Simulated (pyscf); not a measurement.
## Routes from F–C•(F)–F (SMILES F[C](F)F) + HCl (SMILES Cl)

Candidate steps break at most two bonds and form at most two. Each was searched with GFN2-xTB (tblite) first. Structures and frequencies: ωB97X-D3(BJ)/def2-SVP in PySCF. Energies: ωB97M-D3(BJ)/def2-TZVP, kJ/mol, from the separated reactants, doublet surface; ΔG‡ with ideal gas, 1 atm, RRHO with modes under 100 cm⁻¹ raised to 100, one conformer, R ln 2 for chiral ones without a mode under 150 cm⁻¹.

```json
[
 {"products": "F–C(F)(F)–Cl + H•", "type": "atom transfer", "ΔE‡": "121.0", "ΔE": "+72.6", "ΔG‡ 298 K": "151.2", "ΔG‡ 900 K": "232.5", "ν‡ (cm⁻¹)": "1104i"},
 {"products": "HF + F–C•(F)–Cl", "type": "four-centre exchange", "ΔE‡": "178.6", "ΔE": "+18.5", "ΔG‡ 298 K": "214.2", "ΔG‡ 900 K": "289.9", "ν‡ (cm⁻¹)": "480i"}
]
```

Candidates for which no direct saddle was found, with how the search ended (this doesn't prove that none exists):
- F–Cl + F–CH•–F: no maximum along the driven path

Plain bond fissions and candidates not yet searched are not listed, and one of them may be faster. Each barrier is that of the saddle found; lower ones may exist.
